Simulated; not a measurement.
Input:

Input:
```yaml
crystal:
  periodic: [false, false, false]
  atoms:
    - {symbol: Si, position_ang: [0.02339846, -0.00060439, 0.66859744]}
    - {symbol: H, position_ang: [-0.01287202, 1.10584038, -0.32111491]}
    - {symbol: H, position_ang: [-0.01762236, -1.12041335, -0.30610176]}
basis:
  gaussian:
    orbitals: def2-TZVP
hamiltonian:
  xc: b3lyp
  dispersion: d3bj
relax: {f_tol: 0.002, max_steps: 150}
```

What final total energy does it print?

-290.64276 Eh (B3LYP-D3(BJ)/def2-TZVP). The basis has 49 functions.
